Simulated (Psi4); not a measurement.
# PH (SMILES [PH]): U-r2SCAN/cc-pV(Q+d)Z

What is the vertical ionisation energy of PH at U-r2SCAN/cc-pV(Q+d)Z? Input form: a Python script.

The calculation is run with Psi4 1.11.

## 1. Starting point

PH: 2 atoms, total charge 0, spin state triplet. As SMILES, `[PH]`. The shape is that of a PBE0-D4/def2-TZVP optimisation.

Bond lengths: P1–H2 1.428 Å.

## 2. A single-point energy at U-r2SCAN/cc-pV(Q+d)Z

run.py

```python
import psi4

psi4.set_memory('1600 MB')
psi4.set_num_threads(1)
psi4.set_output_file('hp.out', False)

mol = psi4.geometry("""
0 3
P      0.00000000     0.00000000    -0.02760890
H      0.00000000     0.00000000     2.67146803
units bohr
symmetry c1
""")

psi4.set_options({
    'basis': 'cc-pV(Q+d)Z',
    'reference': 'uks',
    'puream': True,
    'scf_type': 'pk',
    'dft_radial_points': 99,
    'dft_spherical_points': 590,
    'maxiter': 100,
})

E = psi4.energy('r2scan')
print(f'r2scan energy: {E:.10f} Eh')
```

On the command line:

```console
$ python run.py
```

hp.out:

```text
[...]
  Running in c1 symmetry.
[...]
  Nuclear repulsion =    5.557455526100918
[...]
  Multiplicity = 3
[...]
  Nalpha       = 9
  Nbeta        = 7
[...]
    Number of basis functions: 94
[...]
   @UKS iter   1:  -341.84047762961166   -3.11181e-01   2.62139e-03 DIIS/ADIIS
[...]
   @UKS iter   8:  -341.86663390865994   -2.06168e-08   2.93544e-07 DIIS
[...]
   @S^2 Observed:                2.013691963E+00
[...]
    Orbital Energies [Eh]
    ---------------------
    Alpha Occupied:
       1A    -76.815238     2A     -6.501914     3A     -4.650992
       4A     -4.650992     5A     -4.643196     6A     -0.594648
       7A     -0.324204     8A     -0.242046     9A     -0.242046
    Alpha Virtual:
      10A      0.011781    11A      0.114342    12A      0.160424
      13A      0.160424    14A      0.162173    15A      0.162173
      16A      0.181246    17A      0.189779    18A      0.189779
      19A      0.304485    20A      0.446823    21A      0.634116
      22A      0.634116    23A      0.702398    24A      0.741873
      25A      0.741874    26A      0.749182    27A      0.749182
[...]
  @UKS Final Energy:  -341.86663390865994
   => Energetics <=
    Nuclear Repulsion Energy =              5.5574555261009175
    One-Electron Energy =                -483.2073571628395712
    Two-Electron Energy =                 159.3040820662158410
    DFT Exchange-Correlation Energy =     -23.5208143381371109
    Empirical Dispersion Energy =           0.0000000000000000
    VV10 Nonlocal Energy =                  0.0000000000000000
    Total Energy =                       -341.8666339086599351
  UHF NO Occupations:
  HONO-2 :    7  A 1.9939385
  HONO-1 :    8  A 1.0000000
[...]
 Multipole Moments:
 ------------------------------------------------------------------------------------
     Multipole            Electronic (a.u.)      Nuclear  (a.u.)        Total (a.u.)
 ------------------------------------------------------------------------------------
 L = 1.  Multiply by 2.5417464519 to convert [e a0] to [Debye]
 Dipole X            :         -0.0000000            0.0000000           -0.0000000
 Dipole Y            :         -0.0000000            0.0000000           -0.0000000
 Dipole Z            :         -1.1501620            1.3381952            0.1880332
 Magnitude           :                                                    0.1880332
[...]
```

On the terminal:

```text
r2scan energy: -341.8666339087 Eh
```

Run time: 13 s. Hardware: 1 thread of AMD EPYC 9R45 (Zen 5), shared host; peak memory 0.93 GiB.

## 3. The doublet cation

job.py

```python
import psi4

psi4.set_memory('1600 MB')
psi4.set_num_threads(1)
psi4.core.set_output_file('hp.out', False)

geom = psi4.geometry("""
1 2
P      0.00000000     0.00000000    -0.02760890
H      0.00000000     0.00000000     2.67146803
units au
symmetry c1
""")

options = {'reference': 'uks', 'puream': True, 'scf_type': 'pk', 'dft_radial_points': 99, 'dft_spherical_points': 590, 'maxiter': 100}
psi4.set_options(options)

energy_value = psi4.energy("r2scan/cc-pV(Q+d)Z")
print(f'r2scan/cc-pV(Q+d)Z energy: {energy_value:.10f} Eh')
```

On the command line:

```console
$ python job.py
```

hp.out:

```text
[...]
  Running in c1 symmetry.
[...]
  Nuclear repulsion =    5.557455526100918
[...]
  Multiplicity = 2
[...]
  Nalpha       = 8
  Nbeta        = 7
[...]
    Number of basis functions: 94
[...]
   @UKS iter   1:  -341.47075805873544    5.85390e-02   1.75199e-03 ADIIS/DIIS
[...]
   @UKS iter   7:  -341.48378489975187   -2.08623e-08   3.91477e-07 DIIS
[...]
   @S^2 Observed:                7.594748756E-01
[...]
    Orbital Energies [Eh]
    ---------------------
    Alpha Occupied:
       1A    -77.211935     2A     -6.890342     3A     -5.044557
       4A     -5.037002     5A     -5.027602     6A     -0.910434
       7A     -0.631941     8A     -0.553007
    Alpha Virtual:
       9A     -0.515507    10A     -0.255076    11A     -0.113506
      12A     -0.103685    13A     -0.103240    14A     -0.099013
      15A     -0.083266    16A     -0.014165    17A     -0.012035
      18A     -0.001768    19A      0.124757    20A      0.205461
      21A      0.385642    22A      0.386000    23A      0.461581
      24A      0.467583    25A      0.469436    26A      0.469843
[...]
  @UKS Final Energy:  -341.48378489975187
   => Energetics <=
    Nuclear Repulsion Energy =              5.5574555261009175
    One-Electron Energy =                -477.3536744295765857
    Two-Electron Energy =                 153.5277123996681325
    DFT Exchange-Correlation Energy =     -23.2152783959443170
    Empirical Dispersion Energy =           0.0000000000000000
    VV10 Nonlocal Energy =                  0.0000000000000000
    Total Energy =                       -341.4837848997518677
  UHF NO Occupations:
  HONO-2 :    6  A 1.9995461
  HONO-1 :    7  A 1.9957124
[...]
 Multipole Moments:
 ------------------------------------------------------------------------------------
     Multipole            Electronic (a.u.)      Nuclear  (a.u.)        Total (a.u.)
 ------------------------------------------------------------------------------------
 L = 1.  Multiply by 2.5417464519 to convert [e a0] to [Debye]
 Dipole X            :          0.0000000            0.0000000            0.0000000
 Dipole Y            :         -0.0000001            0.0000000           -0.0000001
 Dipole Z            :         -0.9880502            1.3381952            0.3501450
 Magnitude           :                                                    0.3501450
[...]
```

Standard output:

```text
r2scan/cc-pV(Q+d)Z energy: -341.4837848998 Eh
```

It took 12 s on 1 thread of AMD EPYC 9R45 (Zen 5), shared host; peak memory 0.93 GiB.

## 4. Summary of results

At U-r2SCAN/cc-pV(Q+d)Z:

| quantity | value |
| --- | --- |
| triplet PH: total energy | -341.86663 Eh |
| triplet PH: dipole moment | 0.48 D |
| triplet PH: HOMO energy (highest over α and β) | -6.59 eV |
| triplet PH: LUMO energy (lowest over α and β) | -3.43 eV |
| triplet PH: ⟨S²⟩ | 2.014 |
| doublet cation: total energy | -341.48378 Eh |
| doublet cation: HOMO energy (highest over α and β) | -15.05 eV |
| doublet cation: LUMO energy (lowest over α and β) | -14.03 eV |
| doublet cation: ⟨S²⟩ | 0.759 |
| vertical ionisation energy (to the doublet cation) | 10.418 eV |

What this shows: Removing an electron at fixed nuclei costs 10.42 eV (1005 kJ/mol).
